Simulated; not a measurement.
Input file:

```yaml
crystal:
  periodic: [false, false, false]
  atoms:
    - {symbol: C, position_ang: [0.000000, 0.000000, -0.065260]}
    - {symbol: Na, position_ang: [0.000000, 0.000000, -2.255480]}
    - {symbol: H, position_ang: [0.000000, 0.000000, 2.320740]}
basis:
  gaussian: {orbitals: STO-3G, point_charges: [{charge: 0.50, position_ang: [4.819, -0.921, 0.885]}]}
magnetization: {spin_polarized: false, initial_magnetization: 2}
correlation: {active_space: {ras: {orbitals: [2, 2, 5], electrons: 26, max_holes: 2, max_particles: 2}, fixed_orbitals: true}}
accuracy: high
scf: {omitted_lower_state_checks: [cluster_reference]}
output: {forces: true}
```

```sh
$ dft run in.yaml --threads 1 --pin off --events-out ev --progress --plain --max-ram 2393MiB
```

**Question.** How does this run end?

**Answer.** Stopped by an error. The input was made wrong on purpose (electron count of the space is wrong), so the run isn't a sound calculation of what was asked.
```
these checks for a lower state are left out or cut short: cluster_reference
241 factors; integrals over basis functions are off by at most 7.4e-9 eV
mean field evaluation 1: about -5368.8644 eV, gradient 1.2e1 eV
mean field evaluation 2: about -5368.8939 eV, gradient 1.2e1 eV
mean field evaluation 4: about -5372.5755 eV, gradient 3.6e0 eV
mean field evaluation 8: about -5372.6825 eV, gradient 3.8e-3 eV
mean field evaluation 16: about -5372.6708 eV, gradient 8.6e-2 eV
mean field evaluation 32: about -5372.6591 eV, gradient 8.6e-5 eV
mean field evaluation 64: about -5372.6824 eV, gradient 8.3e-3 eV
mean field -5372.68250876 eV, -197.4424404618 hartree, gradient 6.3e-8 eV, S^2 2.000000; 7 other end points of the search recorded, 0 dependent functions left out
reference -5372.68250876 eV, -197.4424404618 hartree; 10, 8 occupied and 5, 7 virtual orbitals, 241 factors
Error: 26 electrons in 9 orbitals form no window around the highest filled level of the reference
```

The run behind this (3 atoms in its input) lasted 0.12 s of wall time on one thread of Arm Neoverse V2. The host was shared, and the program was a development build.
